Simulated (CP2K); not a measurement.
# C2H5B (SMILES B[C]C): U-wB97X/TZVP-MOLOPT-PBE0-GTH (core potential, admm exchange OPTX, admm type ADMMQ, ngrids 4)

What is the vertical ionisation energy of C2H5B at U-wB97X/TZVP-MOLOPT-PBE0-GTH (core potential, admm exchange OPTX, admm type ADMMQ, ngrids 4)? 

The results are computed with CP2K 2026.2.

**1. The structure to begin with**

The species is C2H5B (8 atoms), meant as a triplet with charge 0. SMILES: `B[C]C`. Geometry: relaxed at GFN2-xTB.

Bond lengths: B1–C2 1.465 Å, C2–C3 1.439 Å, B1–H4 1.176 Å, B1–H5 1.183 Å, C3–H6 1.100 Å, C3–H7 1.096 Å, C3–H8 1.096 Å. Angles: B1–C2–C3 151.7°, C2–B1–H4 121.6°, C2–B1–H5 120.4°, C2–C3–H6 113.0°, C2–C3–H7 109.6°, C2–C3–H8 111.2°, H4–B1–H5 118.0°, H6–C3–H7 107.7°, H6–C3–H8 108.2°, H7–C3–H8 106.8°.

**2. The energy at U-wB97X/TZVP-MOLOPT-PBE0-GTH (core potential, admm exchange OPTX, admm type ADMMQ, ngrids 4)**

File job.inp:

```
&GLOBAL
  PROJECT job
  RUN_TYPE ENERGY
  PRINT_LEVEL MEDIUM
&END GLOBAL
&FORCE_EVAL
  METHOD Quickstep
  &DFT
    BASIS_SET_FILE_NAME BASIS_MOLOPT_UZH
    BASIS_SET_FILE_NAME BASIS_ADMM_UZH
    POTENTIAL_FILE_NAME POTENTIAL_UZH
    MULTIPLICITY 3
    UKS T
    &QS
      METHOD GPW
      EPS_DEFAULT 1.0E-10
    &END QS
    &MGRID
      CUTOFF 280
      REL_CUTOFF 50
      NGRIDS 4
    &END MGRID
    ! cluster boundary conditions
    &POISSON
      PERIODIC NONE
      POISSON_SOLVER MULTIPOLE
    &END POISSON
    &SCF
      SCF_GUESS ATOMIC
      EPS_SCF 5.0E-07
      MAX_SCF 50
      &OT
        MINIMIZER DIIS
        PRECONDITIONER FULL_ALL
      &END OT
      &OUTER_SCF
        EPS_SCF 5.0E-07
        MAX_SCF 10
      &END OUTER_SCF
    &END SCF
    &XC
      &XC_FUNCTIONAL
        &HYB_GGA_XC_WB97X
        &END HYB_GGA_XC_WB97X
      &END XC_FUNCTIONAL
      ! exact exchange
      &HF
        FRACTION 1.0
        &SCREENING
          EPS_SCHWARZ 1.0E-09
        &END SCREENING
        &INTERACTION_POTENTIAL
          POTENTIAL_TYPE MIX_CL
          SCALE_COULOMB 0.157706
          SCALE_LONGRANGE 0.842294
          OMEGA 0.3
        &END INTERACTION_POTENTIAL
        &MEMORY
          MAX_MEMORY 1050
        &END MEMORY
      &END HF
    &END XC
    &AUXILIARY_DENSITY_MATRIX_METHOD
      ADMM_TYPE ADMMQ
      EXCH_CORRECTION_FUNC OPTX
    &END AUXILIARY_DENSITY_MATRIX_METHOD
    &PRINT
      &MOMENTS
        PERIODIC F
        REFERENCE COM
        MAX_MOMENT 1
      &END MOMENTS
      &MO_CUBES
        NLUMO 3
        NHOMO -1
        WRITE_CUBE F
      &END MO_CUBES
      &HIRSHFELD OFF
      &END HIRSHFELD
    &END PRINT
  &END DFT
  &SUBSYS
    &CELL
      ABC 10.3 10.6 10.4
      PERIODIC NONE
    &END CELL
    &COORD
      B     -0.914510     0.882590    -0.947350
      C     -0.207300    -0.217660    -0.286340
      C      0.690410    -0.725130     0.716830
      H     -1.627420     0.694220    -1.863460
      H     -0.781470     1.994140    -0.565440
      H      0.887250    -0.003600     1.522990
      H      1.651170    -0.979070     0.255000
      H      0.301870    -1.645470     1.167750
    &END COORD
    &TOPOLOGY
      &CENTER_COORDINATES
      &END CENTER_COORDINATES
    &END TOPOLOGY
    &KIND B
      BASIS_SET ORB TZVP-MOLOPT-PBE0-GTH-q3
      BASIS_SET AUX_FIT admm-dzp-q3
      POTENTIAL GTH-PBE0-q3
    &END KIND
    &KIND C
      BASIS_SET ORB TZVP-MOLOPT-PBE0-GTH-q4
      BASIS_SET AUX_FIT admm-dzp-q4
      POTENTIAL GTH-PBE0-q4
    &END KIND
    &KIND H
      BASIS_SET ORB TZVP-MOLOPT-PBE0-GTH-q1
      BASIS_SET AUX_FIT admm-dzp-q1
      POTENTIAL GTH-PBE0-q1
    &END KIND
  &END SUBSYS
&END FORCE_EVAL
```

The run is started by

```
OMP_NUM_THREADS=1 cp2k.psmp -i job.inp > job.out 2>&1
```

The log of the run:

```text
CP2K| version string:                                       CP2K version 2026.2
[...]
 GLOBAL| Method name                                                        CP2K
[...]
 GLOBAL| Run type                                                         ENERGY
[...]
 DFT| Spin unrestricted (spin-polarized) Kohn-Sham calculation               UKS
 DFT| Multiplicity                                                             3
[...]
 DFT| Charge                                                                   0
[...]
 FUNCTIONAL| HYB_GGA_XC_WB97X:
[...]
 QS| Method:                                                                 GPW
[...]
 QS| Density cutoff [a.u.]:                                                140.0
[...]
 QS| Relative density cutoff [a.u.]:                                        25.0
[...]
                             - Atoms:                                          8
[...]
                             - Spherical basis functions:                     81
[...]
 Number of electrons:                                                          9
[...]
     1 OT DIIS     0.15E+00    3.4     0.08317015       -15.2875556987 -1.53E+01
[...]
    23 OT DIIS     0.15E+00    2.9     0.00000030       -17.0775777115 -1.46E-10
  *** SCF run converged in    23 steps ***
[...]
  Overlap energy of the core charge distribution:               0.00000337735540
  Self energy of the core charge distribution:                -39.90313058368940
  Core Hamiltonian energy:                                     13.10137682853548
  Hartree energy:                                              16.07155188613624
  Exchange-correlation energy:                                 -3.41891991060909
  Hartree-Fock Exchange energy:                                -2.92845930921254
  Total energy:                                               -17.07757771148391
[...]
                     Mulliken Population Analysis
 #  Atom  Element  Kind  Atomic population (alpha,beta) Net charge  Spin moment
       1     B        1         1.621340     1.480758    -0.102098     0.140582
       2     C        2         2.853548     1.084556     0.061896     1.768992
       3     C        2         2.164934     2.286391    -0.451325    -0.121457
       4     H        3         0.496395     0.468309     0.035297     0.028086
       5     H        3         0.511403     0.461188     0.027409     0.050215
       6     H        3         0.457309     0.401087     0.141604     0.056222
       7     H        3         0.446980     0.407500     0.145521     0.039480
       8     H        3         0.448091     0.410211     0.141697     0.037880
 # Total charge and spin        9.000000     7.000000     0.000000     2.000000
[...]
  Dipole moment [Debye]
    X=  0.1172072E+01 Y= -0.8296435E+00 Z=  0.1210036E+01  Total=      1.8778308
[...]
 WARNING : did not converge in ot_eigensolver
 number of iterations          299  exceeded maximum
 current gradient / target gradient   1.0147283659303079E-003  /    1.0000000000000001E-005
[...]
 WARNING : did not converge in ot_eigensolver
 number of iterations          299  exceeded maximum
 current gradient / target gradient   2.1479452554942763E-004  /    1.0000000000000001E-005
[...]
 HOMO - LUMO gap [eV] :   10.994676
 ENERGY| Total FORCE_EVAL ( QS ) energy [hartree]            -17.077577711483912
[...]
```

Wall time 71 s (1 thread of Arm Neoverse V1, shared host); peak memory 0.86 GiB.

**3. The doublet cation, same level**

File run.inp:

```
&FORCE_EVAL
  METHOD QUICKSTEP
  &DFT
    BASIS_SET_FILE_NAME BASIS_MOLOPT_UZH
    BASIS_SET_FILE_NAME BASIS_ADMM_UZH
    POTENTIAL_FILE_NAME POTENTIAL_UZH
    CHARGE 1
    MULTIPLICITY 2
    UKS T
    &QS
      METHOD GPW
      EPS_DEFAULT 1.0E-10
    &END QS
    &MGRID
      CUTOFF 280
      REL_CUTOFF 50
      NGRIDS 4
    &END MGRID
    &POISSON
      PERIODIC NONE
      POISSON_SOLVER MULTIPOLE
    &END POISSON
    &SCF
      SCF_GUESS ATOMIC
      EPS_SCF 5.0E-07
      MAX_SCF 30
      &OT ON
        MINIMIZER DIIS
        PRECONDITIONER FULL_SINGLE_INVERSE
      &END OT
      &OUTER_SCF
        EPS_SCF 5.0E-07
        MAX_SCF 10
      &END OUTER_SCF
    &END SCF
    &XC
      &XC_FUNCTIONAL
        &HYB_GGA_XC_WB97X
        &END HYB_GGA_XC_WB97X
      &END XC_FUNCTIONAL
      &HF
        FRACTION 1.0
        &SCREENING
          EPS_SCHWARZ 1.0E-09
          SCREEN_ON_INITIAL_P F
        &END SCREENING
        &INTERACTION_POTENTIAL
          POTENTIAL_TYPE MIX_CL
          SCALE_COULOMB 0.157706
          SCALE_LONGRANGE 0.842294
          OMEGA 0.3
        &END INTERACTION_POTENTIAL
        &MEMORY
          MAX_MEMORY 1050
        &END MEMORY
      &END HF
    &END XC
    &AUXILIARY_DENSITY_MATRIX_METHOD
      ADMM_TYPE ADMMQ
      EXCH_CORRECTION_FUNC OPTX
    &END AUXILIARY_DENSITY_MATRIX_METHOD
    &PRINT
      &MOMENTS
        PERIODIC F
        REFERENCE COM
        MAX_MOMENT 1
      &END MOMENTS
      &MO_CUBES
        NLUMO 5
        NHOMO -1
        WRITE_CUBE F
      &END MO_CUBES
      &HIRSHFELD OFF
      &END HIRSHFELD
    &END PRINT
  &END DFT
  &SUBSYS
    &CELL
      ABC [angstrom] 10.3 10.6 10.4
      PERIODIC NONE
    &END CELL
    &COORD
      B     -0.914510     0.882590    -0.947350
      C     -0.207300    -0.217660    -0.286340
      C      0.690410    -0.725130     0.716830
      H     -1.627420     0.694220    -1.863460
      H     -0.781470     1.994140    -0.565440
      H      0.887250    -0.003600     1.522990
      H      1.651170    -0.979070     0.255000
      H      0.301870    -1.645470     1.167750
    &END COORD
    &TOPOLOGY
      &CENTER_COORDINATES
      &END CENTER_COORDINATES
    &END TOPOLOGY
    &KIND B
      BASIS_SET ORB TZVP-MOLOPT-PBE0-GTH-q3
      BASIS_SET AUX_FIT admm-dzp-q3
      POTENTIAL GTH-PBE0-q3
    &END KIND
    &KIND C
      BASIS_SET ORB TZVP-MOLOPT-PBE0-GTH-q4
      BASIS_SET AUX_FIT admm-dzp-q4
      POTENTIAL GTH-PBE0-q4
    &END KIND
    &KIND H
      BASIS_SET ORB TZVP-MOLOPT-PBE0-GTH-q1
      BASIS_SET AUX_FIT admm-dzp-q1
      POTENTIAL GTH-PBE0-q1
    &END KIND
  &END SUBSYS
&END FORCE_EVAL

&GLOBAL
  PROJECT run
  RUN_TYPE ENERGY
  PRINT_LEVEL MEDIUM
&END GLOBAL
```

The run is started by

```
OMP_NUM_THREADS=1 cp2k.psmp run.inp > run.out
```

The log of the run, cut to the lines that bear on the results:

```text
CP2K| version string:                                       CP2K version 2026.2
[...]
 GLOBAL| Method name                                                        CP2K
[...]
 GLOBAL| Run type                                                         ENERGY
[...]
 DFT| Spin unrestricted (spin-polarized) Kohn-Sham calculation               UKS
 DFT| Multiplicity                                                             2
[...]
 DFT| Charge                                                                   1
[...]
 FUNCTIONAL| HYB_GGA_XC_WB97X:
[...]
 QS| Method:                                                                 GPW
[...]
 QS| Density cutoff [a.u.]:                                                140.0
[...]
 QS| Relative density cutoff [a.u.]:                                        25.0
[...]
                             - Atoms:                                          8
[...]
                             - Spherical basis functions:                     81
[...]
 Number of electrons:                                                          8
[...]
     1 OT DIIS     0.80E-01    3.4     0.09051323       -14.6546593107 -1.47E+01
[...]
    15 OT DIIS     0.80E-01    2.9     0.00000025       -16.7567035893 -3.15E-10
  *** SCF run converged in    15 steps ***
[...]
  Overlap energy of the core charge distribution:               0.00000337735540
  Self energy of the core charge distribution:                -39.90313058368940
  Core Hamiltonian energy:                                     12.56762104665986
  Hartree energy:                                              16.55159501614050
  Exchange-correlation energy:                                 -3.22718731194922
  Hartree-Fock Exchange energy:                                -2.74560513386024
  Total energy:                                               -16.75670358934309
[...]
                     Mulliken Population Analysis
 #  Atom  Element  Kind  Atomic population (alpha,beta) Net charge  Spin moment
       1     B        1         1.492736     1.416752     0.090512     0.075984
       2     C        2         2.305786     1.382501     0.311713     0.923285
       3     C        2         2.166648     2.222844    -0.389492    -0.056196
[...]
  Dipole moment [Debye]
    X=  0.4260361E+00 Y= -0.2229686E+00 Z=  0.5315881E+00  Total=      0.7168038
[...]
 HOMO - LUMO gap [eV] :   10.595197
 ENERGY| Total FORCE_EVAL ( QS ) energy [hartree]            -16.756703589343090
[...]
```

It took 2.2 min on 1 thread of Arm Neoverse V1, shared host; peak memory 0.86 GiB.

**4. Results**

Level: U-wB97X/TZVP-MOLOPT-PBE0-GTH (core potential, admm exchange OPTX, admm type ADMMQ, ngrids 4).

| quantity | value |
| --- | --- |
| triplet C2H5B: total energy | -17.07758 Eh |
| triplet C2H5B: dipole moment | 1.88 D |
| triplet C2H5B: HOMO energy (highest over α and β) | -8.44 eV |
| triplet C2H5B: LUMO energy (lowest over α and β) | -1.13 eV |
| triplet C2H5B: ⟨S²⟩ | 2.011 |
| doublet cation: total energy | -16.75670 Eh |
| doublet cation: HOMO energy (highest over α and β) | -17.26 eV |
| doublet cation: LUMO energy (lowest over α and β) | -8.66 eV |
| doublet cation: ⟨S²⟩ | 0.758 |
| vertical ionisation energy (to the doublet cation) | 8.731 eV |

What this shows: Removing an electron at fixed nuclei costs 8.73 eV (842 kJ/mol).
